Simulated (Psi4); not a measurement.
# C5H6 (pent-3-en-1-yne) at MP3/cc-pVDZ

Aim: the vertical singlet–triplet gap of C5H6 (pent-3-en-1-yne) at MP3/cc-pVDZ, from 2 runs. 

The calculation is run with Psi4 1.11.

1 further run of the same task is left out (set aside as unsound or not needed).

## Step 1: Starting point

C5H6: 11 atoms, total charge 0, spin state singlet. As SMILES, `C#C/C=C/C`. The coordinates come from a PBE0-D4/def2-TZVP relaxation.

Bond lengths: C1–C2 1.204 Å, C2–C3 1.417 Å, C3–C4 1.335 Å, C4–C5 1.485 Å, C1–H6 1.064 Å, C3–H7 1.088 Å, C4–H8 1.087 Å, C5–H9 1.091 Å, C5–H10 1.095 Å, C5–H11 1.095 Å. Some angles: C1–C2–C3 178.4°, C2–C3–C4 124.1°, C3–C4–C5 124.4°, C2–C1–H6 179.5°, C2–C3–H7 116.4°, C4–C3–H7 119.5°, C3–C4–H8 118.4°, C5–C4–H8 117.2°, C4–C5–H9 111.7°, C4–C5–H10 110.9°.

## Step 2: A single-point energy at MP3/cc-pVDZ

calc.dat reads:

```
memory 1600 mb

molecule {
  0 1
  C     -1.516600     1.700600     2.003600
  C     -0.739100     1.143700     1.272900
  C      0.204200     0.511000     0.426200
  C     -0.092900    -0.483100    -0.413900
  C      0.889700    -1.151100    -1.304600
  H     -2.210500     2.187700     2.646400
  H      1.227200     0.877200     0.483800
  H     -1.121000    -0.834000    -0.456000
  H      1.889700    -0.729500    -1.189400
  H      0.593600    -1.055200    -2.354300
  H      0.941200    -2.224300    -1.094000
  symmetry c1
}

set globals {
  reference       rhf
  puream          true
  e_convergence   1e-09
  d_convergence   1e-08
  scf_type        pk
  num_frozen_docc 5
  mp_type         conv
}

e = energy('mp3/cc-pVDZ')
```

Started as:

```sh
psi4 -n 1 calc.dat calc.out
```

calc.out:

```text
[...]
  Running in c1 symmetry.
[...]
  Nuclear repulsion =  138.745127842496515
[...]
  Multiplicity = 1
[...]
  Nalpha       = 18
  Nbeta        = 18
[...]
    Number of basis functions: 100
[...]
   @RHF iter   1:  -192.66083285790270   -9.59505e-01   3.72422e-03 DIIS/ADIIS
[...]
   @RHF iter  13:  -192.76412813004350   -9.94760e-12   6.91135e-09 DIIS
[...]
    Orbital Energies [Eh]
    ---------------------
    Doubly Occupied:
       1A    -11.255096     2A    -11.251520     3A    -11.238633
       4A    -11.237476     5A    -11.228468     6A     -1.103718
       7A     -1.024755     8A     -0.946880     9A     -0.799062
      10A     -0.719315    11A     -0.668424    12A     -0.608508
      13A     -0.577000    14A     -0.546364    15A     -0.515130
      16A     -0.452392    17A     -0.387416    18A     -0.328246
[...]
  @RHF Final Energy:  -192.76412813004350
   => Energetics <=
    Nuclear Repulsion Energy =            138.7451278424965153
    One-Electron Energy =                -533.2417046268335525
    Two-Electron Energy =                 201.7324486542935347
    Total Energy =                       -192.7641281300435026
[...]
 Multipole Moments:
 ------------------------------------------------------------------------------------
     Multipole            Electronic (a.u.)      Nuclear  (a.u.)        Total (a.u.)
 ------------------------------------------------------------------------------------
 L = 1.  Multiply by 2.5417464519 to convert [e a0] to [Debye]
 Dipole X            :         -2.2679645            2.4065960            0.1386315
 Dipole Y            :          2.9821623           -3.2732070           -0.2910446
 Dipole Z            :          3.3916444           -3.6999804           -0.3083360
 Magnitude           :                                                    0.4460905
[...]
	SCS-MP2 Total Energy (a.u.)        :  -193.41177460761469
	SOS-MP2 Total Energy (a.u.)        :  -193.40768578273281
[...]
	SOS-PI-MP2 Total Energy (a.u.)     :  -193.45719021755505
[...]
	MP2 Total Energy (a.u.)            :  -193.41995225737850
[...]
	SCS-MP3 Total Energy (a.u.)        :  -193.42090854551509
[...]
	MP3 Total Energy (a.u.)            :  -193.45648800898013
[...]
```

Wall time 11 s (1 thread of Intel Xeon 6975P-C (Granite Rapids), shared host); peak memory 0.86 GiB.

## Step 3: The triplet

c5h6.dat reads:

```
memory 1600 MB

molecule mol {
  0 3
  C     -1.516600     1.700600     2.003600
  C     -0.739100     1.143700     1.272900
  C      0.204200     0.511000     0.426200
  C     -0.092900    -0.483100    -0.413900
  C      0.889700    -1.151100    -1.304600
  H     -2.210500     2.187700     2.646400
  H      1.227200     0.877200     0.483800
  H     -1.121000    -0.834000    -0.456000
  H      1.889700    -0.729500    -1.189400
  H      0.593600    -1.055200    -2.354300
  H      0.941200    -2.224300    -1.094000
  symmetry c1
  no_reorient
  no_com
}

set globals {
  reference uhf
  puream true
  e_convergence 1e-09
  d_convergence 1e-08
  scf_type pk
  num_frozen_docc 5
  maxiter 200
  mp_type conv
}

e_tot, wfn = energy("mp3/cc-pVDZ", return_wfn=True)
print_variables()
```

Started as:

```sh
psi4 c5h6.dat c5h6.out -n 1
```

c5h6.out:

```text
[...]
  Running in c1 symmetry.
[...]
  Nuclear repulsion =  138.745127842496515
[...]
  Multiplicity = 3
[...]
  Nalpha       = 19
  Nbeta        = 17
[...]
    Number of basis functions: 100
[...]
   @UHF iter   1:  -192.51723409332985   -8.15907e-01   3.79943e-03 DIIS/ADIIS
[...]
   @UHF iter  20:  -192.65944562482966   -7.47491e-12   7.57201e-09 DIIS
[...]
   @S^2 Observed:                2.167534857E+00
[...]
    Orbital Energies [Eh]
    ---------------------
    Alpha Occupied:
       1A    -11.258796     2A    -11.241530     3A    -11.230549
       4A    -11.230212     5A    -11.228807     6A     -1.136783
       7A     -1.039090     8A     -0.963153     9A     -0.819045
      10A     -0.729002    11A     -0.675781    12A     -0.610195
      13A     -0.605571    14A     -0.545596    15A     -0.517183
      16A     -0.508273    17A     -0.417798    18A     -0.402511
      19A     -0.233246
    Alpha Virtual:
      20A      0.185407    21A      0.202182    22A      0.205364
      23A      0.218224    24A      0.256863    25A      0.262798
[...]
  @UHF Final Energy:  -192.65944562482966
   => Energetics <=
    Nuclear Repulsion Energy =            138.7451278424965153
    One-Electron Energy =                -533.1224772705817259
    Two-Electron Energy =                 201.7179038032555525
    Total Energy =                       -192.6594456248296581
  UHF NO Occupations:
  HONO-2 :   17  A 1.9487257
  HONO-1 :   18  A 1.0000000
[...]
 Multipole Moments:
 ------------------------------------------------------------------------------------
     Multipole            Electronic (a.u.)      Nuclear  (a.u.)        Total (a.u.)
 ------------------------------------------------------------------------------------
 L = 1.  Multiply by 2.5417464519 to convert [e a0] to [Debye]
 Dipole X            :         11.8247717          -11.7314198            0.0933519
 Dipole Y            :        -16.2764156           16.1543238           -0.1220918
 Dipole Z            :        -18.9262366           18.7870902           -0.1391463
 Magnitude           :                                                    0.2073227
[...]
	SCS-MP2 Total Energy (a.u.)        :  -193.24976977219097
	SOS-MP2 Total Energy (a.u.)        :  -193.24519139077577
[...]
	SOS-PI-MP2 Total Energy (a.u.)     :  -193.29024875738702
[...]
	MP2 Total Energy (a.u.)            :  -193.25892653502146
[...]
	SCS-MP3 Total Energy (a.u.)        :  -193.26199325925697
[...]
	MP3 Total Energy (a.u.)            :  -193.30782048328541
[...]
```

It took 20 s on 1 thread of Intel Xeon 6975P-C (Granite Rapids), shared host; peak memory 0.92 GiB.

## Step 4: What came out

At MP3/cc-pVDZ, 5 core orbitals frozen:

| quantity | value |
| --- | --- |
| singlet: total energy | -193.45649 Eh |
| singlet: HOMO energy (Hartree–Fock orbitals) | -8.93 eV |
| singlet: LUMO energy (Hartree–Fock orbitals) | 3.43 eV |
| singlet: HOMO–LUMO gap (Hartree–Fock orbitals) | 12.36 eV |
| singlet: correlation energy (5 core orbitals frozen) | -692.4 mEh |
| triplet: total energy | -193.30782 Eh |
| triplet: HOMO energy (Hartree–Fock orbitals) (highest over α and β) | -6.35 eV |
| triplet: LUMO energy (Hartree–Fock orbitals) (lowest over α and β) | 0.92 eV |
| triplet: correlation energy (5 core orbitals frozen) | -648.4 mEh |
| triplet: ⟨S²⟩ of the reference determinant | 2.168 |
| vertical energy of the triplet above the singlet | 4.045 eV |

At this shape the triplet lies 4.05 eV (390 kJ/mol) above the singlet. ⟨S²⟩ (triplet) is 2.17 where a pure triplet has 2.00: the reference is spin-contaminated.
